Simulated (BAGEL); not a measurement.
**doublet [HNO3]+: levels of theory compared**

Wanted: a comparison of 4 runs (UHF/STO-3G, UHF/3-21G, ROHF/6-31G*, ROHF/6-311+G**) of doublet [HNO3]+. 

The calculation is run with BAGEL 1.2.2.

2 further runs of the same task are left out: 2 set aside as unsound or not needed. Runs told in other sessions of the task aren't counted.

### 1 The system as given

[HNO3]+ has 5 atoms, charge +1, and is taken as a doublet. As SMILES of the parent species, `O=NOO`. The coordinates come from a PBE0-D4/def2-TZVP relaxation. That shape belongs to the parent species and isn't relaxed for this state.

Bond lengths: O1–N2 1.180 Å, N2–O3 1.353 Å, O3–O4 1.401 Å, O4–H5 0.984 Å. Angles: O1–N2–O3 114.6°, N2–O3–O4 114.1°, O3–O4–H5 101.0°.

### 2 The energy at UHF/STO-3G (density fitting with cc-pvqz-jkfit) (run 1)

File calc.json:

```json
{ "bagel" : [

{
  "title" : "molecule",
  "basis" : "sto-3g",
  "df_basis" : "cc-pvqz-jkfit",
  "angstrom" : true,
  "geometry" : [
    { "atom" : "O", "xyz" : [       0.136350,      -0.835310,       0.979060 ] },
    { "atom" : "N", "xyz" : [      -0.871770,      -0.628300,       0.400790 ] },
    { "atom" : "O", "xyz" : [      -0.775090,       0.288530,      -0.589000 ] },
    { "atom" : "O", "xyz" : [       0.508600,       0.826880,      -0.747550 ] },
    { "atom" : "H", "xyz" : [       1.001920,       0.348200,      -0.043280 ] }
  ]
},

{ "title" : "uhf", "charge" : 1, "nopen" : 1 },

{ "title" : "print", "file" : "orbitals.molden", "orbitals" : true }

]}
```

On the command line:

```
$ BAGEL_NUM_THREADS=1 BAGEL calc.json > calc.out
```

What it wrote:

```text
* using 1 threads per process

  ===============================================================
  ===============================================================

  *** Geometry ***

  { "atom" : "O", "xyz" : [      0.257664,     -1.578507,      1.850155 ] },
  { "atom" : "N", "xyz" : [     -1.647407,     -1.187315,      0.757383 ] },
  { "atom" : "O", "xyz" : [     -1.464708,      0.545243,     -1.113049 ] },
  { "atom" : "O", "xyz" : [      0.961115,      1.562577,     -1.412665 ] },
  { "atom" : "H", "xyz" : [      1.893354,      0.658003,     -0.081787 ] },

  Number of auxiliary basis functions:      475

  Since a DF basis is specified, we compute 2- and 3-index integrals:
    o Being stored without compression. Storage requirement is 0.002 GB

  Number of basis functions:       21
  Number of electrons      :       32

    * METHOD: MOLECULE                             0.14

  *** Open-shell HF ***

  === Nuclear Repulsion ===
   124.5052063583

      * DIIS with orbital gradients will be used.

  === UHF iteration (sto-3g) ===
      0       -275.23018068          0.06064630           0.02
      1       -275.31435211          0.04229722           0.02
      2       -275.33855166          0.03034074           0.02
      3       -275.36290057          0.00519544           0.02
      4       -275.36612785          0.00336542           0.02
      5       -275.36863791          0.00221378           0.02
      6       -275.36999751          0.00149251           0.02
      7       -275.37068881          0.00076627           0.02
      8       -275.37103732          0.00034517           0.02
      9       -275.37114685          0.00018757           0.02
[... 35 lines of this table left out ...]
     45       -275.37140378          0.00000002           0.02
     46       -275.37140378          0.00000002           0.02
     47       -275.37140378          0.00000001           0.02
     48       -275.37140378          0.00000001           0.02
    * SCF iteration converged.

    * S^2 (UHF) is 0.8490

    * Permanent dipole moment:
           (   -0.449167,     0.499817,    -0.712580) a.u.

    * METHOD: UHF                                  1.09

    * METHOD: PRINT                                0.00

  ===============================================================
```

Wall time 1.4 s (1 thread of Arm Neoverse V2, shared host).

### 3 A single-point energy at UHF/3-21G (density fitting with cc-pvqz-jkfit) (run 2)

File job.json:

```json
{ "bagel" : [

{
  "title" : "molecule",
  "basis" : "3-21g",
  "df_basis" : "cc-pvqz-jkfit",
  "angstrom" : true,
  "geometry" : [
    { "atom" : "O", "xyz" : [    0.136350,   -0.835310,    0.979060 ] },
    { "atom" : "N", "xyz" : [   -0.871770,   -0.628300,    0.400790 ] },
    { "atom" : "O", "xyz" : [   -0.775090,    0.288530,   -0.589000 ] },
    { "atom" : "O", "xyz" : [    0.508600,    0.826880,   -0.747550 ] },
    { "atom" : "H", "xyz" : [    1.001920,    0.348200,   -0.043280 ] }
  ]
},
{
  "title" : "uhf",
  "charge" : 1,
  "nopen" : 1
},
{
  "title" : "print",
  "file" : "orbitals.molden",
  "orbitals" : true
}

]}
```

On the command line:

```
$ BAGEL_NUM_THREADS=1 BAGEL job.json > job.out
```

What it wrote:

```text
* using 1 threads per process

  ===============================================================
  ===============================================================

  *** Geometry ***

  { "atom" : "O", "xyz" : [      0.257664,     -1.578507,      1.850155 ] },
  { "atom" : "N", "xyz" : [     -1.647407,     -1.187315,      0.757383 ] },
  { "atom" : "O", "xyz" : [     -1.464708,      0.545243,     -1.113049 ] },
  { "atom" : "O", "xyz" : [      0.961115,      1.562577,     -1.412665 ] },
  { "atom" : "H", "xyz" : [      1.893354,      0.658003,     -0.081787 ] },

  Number of auxiliary basis functions:      475

  Since a DF basis is specified, we compute 2- and 3-index integrals:
    o Being stored without compression. Storage requirement is 0.005 GB

  Number of basis functions:       38
  Number of electrons      :       32

    * METHOD: MOLECULE                             0.14

  *** Open-shell HF ***

  === Nuclear Repulsion ===
   124.5052063583

      * DIIS with orbital gradients will be used.

  === UHF iteration (3-21g) ===
      0       -277.17864332          0.07161547           0.04
      1       -277.24316283          0.07029097           0.04
      2       -277.25848730          0.06782912           0.04
      3       -277.36704049          0.00645675           0.04
      4       -277.36996445          0.00335740           0.04
      5       -277.37248589          0.00244808           0.04
      6       -277.37392000          0.00205555           0.04
      7       -277.37491200          0.00177116           0.04
      8       -277.37728375          0.00090155           0.04
      9       -277.37780831          0.00049116           0.04
[... 23 lines of this table left out ...]
     33       -277.37804889          0.00000009           0.04
     34       -277.37804889          0.00000003           0.04
     35       -277.37804889          0.00000001           0.04
     36       -277.37804889          0.00000001           0.04
    * SCF iteration converged.

    * S^2 (UHF) is 0.8080

    * Permanent dipole moment:
           (   -0.419726,     0.654571,    -0.875162) a.u.

    * METHOD: UHF                                  1.56

    * METHOD: PRINT                                0.00

  ===============================================================
```

It took 1.9 s on 1 thread of Arm Neoverse V2, shared host.

### 4 A single-point energy at ROHF/6-31G(d) (density fitting with cc-pvqz-jkfit, spherical functions) (run 3)

File input.json:

```json
{ "bagel" : [

{
  "title" : "molecule",
  "basis" : "6-31gs.json",
  "df_basis" : "cc-pvqz-jkfit",
  "angstrom" : true,
  "geometry" : [
    { "atom" : "O", "xyz" : [       0.136350,      -0.835310,       0.979060 ] },
    { "atom" : "N", "xyz" : [      -0.871770,      -0.628300,       0.400790 ] },
    { "atom" : "O", "xyz" : [      -0.775090,       0.288530,      -0.589000 ] },
    { "atom" : "O", "xyz" : [       0.508600,       0.826880,      -0.747550 ] },
    { "atom" : "H", "xyz" : [       1.001920,       0.348200,      -0.043280 ] }
  ]
},

{
  "title" : "rohf",
  "charge" : 1,
  "nopen" : 1
},

{
  "title" : "print",
  "file" : "orbitals.molden",
  "orbitals" : true
}

]}
```

The basis set 6-31G* is read from a file made from the Basis Set Exchange's data (not shown).

On the command line:

```
$ BAGEL_NUM_THREADS=1 BAGEL input.json > input.out
```

What it wrote:

```text
* using 1 threads per process

  ===============================================================
  ===============================================================

  *** Geometry ***

  { "atom" : "O", "xyz" : [      0.257664,     -1.578507,      1.850155 ] },
  { "atom" : "N", "xyz" : [     -1.647407,     -1.187315,      0.757383 ] },
  { "atom" : "O", "xyz" : [     -1.464708,      0.545243,     -1.113049 ] },
  { "atom" : "O", "xyz" : [      0.961115,      1.562577,     -1.412665 ] },
  { "atom" : "H", "xyz" : [      1.893354,      0.658003,     -0.081787 ] },

  Number of auxiliary basis functions:      475

  Since a DF basis is specified, we compute 2- and 3-index integrals:
    o Being stored without compression. Storage requirement is 0.013 GB

  Number of basis functions:       58
  Number of electrons      :       32

    * METHOD: MOLECULE                             0.17

  *** Open-shell HF ***

  === Nuclear Repulsion ===
   124.5052063583

      * DIIS with orbital gradients will be used.

  === ROHF iteration (6-31gs.json) ===
      0       -278.75203839          0.05676942           0.07
      1       -278.80162086          0.05048158           0.06
      2       -278.81335468          0.04953769           0.06
      3       -278.93976689          0.00515679           0.07
      4       -278.94320250          0.00266034           0.07
      5       -278.94635955          0.00222624           0.07
      6       -278.94884492          0.00200226           0.07
      7       -278.95070585          0.00175496           0.07
      8       -278.95359958          0.00087800           0.07
      9       -278.95495835          0.00044190           0.07
[... 16 lines of this table left out ...]
     26       -278.95546114          0.00000003           0.07
     27       -278.95546114          0.00000002           0.07
     28       -278.95546114          0.00000001           0.07
     29       -278.95546114          0.00000001           0.07
    * SCF iteration converged.

    * S^2 (ROHF) is 0.7500

    * Permanent dipole moment:
           (   -0.300215,     0.680583,    -0.863002) a.u.

    * METHOD: ROHF                                 2.06

    * METHOD: PRINT                                0.01

  ===============================================================
```

It took 2.4 s on 1 thread of Arm Neoverse V2, shared host.

### 5 A single-point energy at ROHF/6-311+G(d,p) (density fitting with cc-pvqz-jkfit) (run 4)

Changes to input.json since step 4:

```diff
@@ -4,3 +4,3 @@
   "title" : "molecule",
-  "basis" : "6-31gs.json",
+  "basis" : "6-311+gss.json",
   "df_basis" : "cc-pvqz-jkfit",
```

The basis set 6-311+G** is read from a file made from the Basis Set Exchange's data (not shown).

On the command line:

```
$ BAGEL_NUM_THREADS=1 BAGEL input.json > input.out
```

What it wrote:

```text
* using 1 threads per process

  ===============================================================
  ===============================================================

  *** Geometry ***

  { "atom" : "O", "xyz" : [      0.257664,     -1.578507,      1.850155 ] },
  { "atom" : "N", "xyz" : [     -1.647407,     -1.187315,      0.757383 ] },
  { "atom" : "O", "xyz" : [     -1.464708,      0.545243,     -1.113049 ] },
  { "atom" : "O", "xyz" : [      0.961115,      1.562577,     -1.412665 ] },
  { "atom" : "H", "xyz" : [      1.893354,      0.658003,     -0.081787 ] },

  Number of auxiliary basis functions:      475

  Since a DF basis is specified, we compute 2- and 3-index integrals:
    o Being stored without compression. Storage requirement is 0.034 GB

  Number of basis functions:       94
  Number of electrons      :       32

    * METHOD: MOLECULE                             0.21

  *** Open-shell HF ***

  === Nuclear Repulsion ===
   124.5052063583

      * DIIS with orbital gradients will be used.

  === ROHF iteration (6-311+gss.json) ===
      0       -278.83069627          0.04653017           0.13
      1       -278.89447654          0.04352454           0.12
      2       -278.91056454          0.04174202           0.13
      3       -279.02430642          0.00493663           0.13
      4       -279.02798232          0.00249460           0.13
      5       -279.03153115          0.00206182           0.12
      6       -279.03425345          0.00188354           0.13
      7       -279.03616374          0.00169177           0.12
      8       -279.03970338          0.00074302           0.13
      9       -279.04135566          0.00053413           0.13
[... 15 lines of this table left out ...]
     25       -279.04175698          0.00000004           0.12
     26       -279.04175697          0.00000003           0.12
     27       -279.04175697          0.00000001           0.12
     28       -279.04175696          0.00000001           0.13
    * SCF iteration converged.

    * S^2 (ROHF) is 0.7500

    * Permanent dipole moment:
           (   -0.296907,     0.691873,    -0.874462) a.u.

    * METHOD: ROHF                                 3.77

    * METHOD: PRINT                                0.02

  ===============================================================
```

Wall time 4.2 s (1 thread of Arm Neoverse V2, shared host); peak memory 0.11 GiB.

### 6 All runs side by side

| run | level | energy (Eh) | ⟨S²⟩ | wall time |
| --- | --- | --- | --- | --- |
| 1 | UHF/STO-3G (density fitting with cc-pvqz-jkfit) | -275.371404 | 0.849 | 1.4 s |
| 2 | UHF/3-21G (density fitting with cc-pvqz-jkfit) | -277.378049 | 0.808 | 1.9 s |
| 3 | ROHF/6-31G* (density fitting with cc-pvqz-jkfit, spherical functions) | -278.955461 | 0.750 | 2.4 s |
| 4 | ROHF/6-311+G** (density fitting with cc-pvqz-jkfit) | -279.041757 | 0.750 | 4.2 s |

### 7 What came out

```
           quantity          value
run 4: total energy  -279.04176 Eh
        run 4: ⟨S²⟩          0.750
```

What this shows: In run 1 the basis is minimal, so the values are rough. All runs together took 9.9 s, the longest 4.2 s.
